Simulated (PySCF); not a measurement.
Compound: C₃H₉OS (charge +1).
Bonds: C1–S2, S2–C3, S2–C4, S2–O5 (double). Hydrogens: H6, H7, H8 on C1; H9, H10, H11 on C3; H12, H13, H14 on C4.

Theory: PBE0-D3(BJ)/def2-SVP geometry optimisation, gas phase in PySCF 2.14.0.

**Question.** List the bond lengths and angles at this level.

**Answer.** 
```tsv
bond	length (Å)
C1–S2, S2–C3, S2–C4	1.772
S2=O5	1.453
C1–H6 and 8 like bonds	1.099
```

Bonds in one row agree within 0.01 Å and their mean is given. A selection of angles:
```tsv
angle	degrees
S2–C1–H6	110.9
S2–C1–H7	106.4
H6–C1–H7	111.6
H7–C1–H8	109.7
C1–S2–C3	106.4
C1–S2–O5	112.5
```

S2 (sulfur bonded to 3 C and O) is tetrahedral (angles from 106.4° to 112.5°). All 3 C–S bonds measure 1.772 Å.

Point group: C3v (every atom within 0.08 Å of its image). No PBE0-D3(BJ)/def2-SVP frequencies stand behind this structure, so it isn't proved a minimum.

The PBE0-D3(BJ)/def2-SVP geometry optimisation behind this (14 atoms in its input) took 31 s (wall time) on one thread (processor not recorded).
